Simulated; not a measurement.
We consider rock-salt ErN, described by r²SCAN (PAW).

Numerical settings: plane-wave cutoff 500 eV, 14×14×14 k mesh, Fermi–Dirac smearing 0.05 eV, spin-polarised with parallel moments, scalar-relativistic PAW data made under PBE.

Computed at the level's own relaxed cell.

Task: Predict the volume per atom and lattice constant a.

Result: 
- volume per atom: 14.08 Å³/atom
- lattice constant a: 4.830 Å

Note: the magnetic order was assumed, not searched for or taken from measurement; the 4f shell is treated without U or exact exchange, so its levels and filling can be wrong.

Spin–orbit coupling is not included.

Computed values are for the static lattice.
